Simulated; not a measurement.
Results of PBE (PAW) for bcc Nb.

A relaxed, unreconstructed slab of the (211) face has 12 atoms, two equal faces of 13.430 Å² each and an energy of -54623.4577 eV. A bulk cell of 6 atoms with the same orientation and in-plane k mesh has -27313.7074 eV. Energies are extrapolated to zero smearing.

Settings: plane-wave cutoff 500 eV, 12×20×1 k mesh (along the axes of the cell as run), Fermi–Dirac smearing 0.1 eV, scalar-relativistic PAW data made under PBE.

Worked out: γ = (E_slab − N E_bulk per atom)/2A = [-54623.4577 − 12 × (-27313.7074/6)]/(2 × 13.430) = 0.1473 eV/Å². With 16.022 J/m² per eV/Å² this is 2.36 J/m², or 1.98 eV per surface cell and face.

The program is an electronic-structure code.
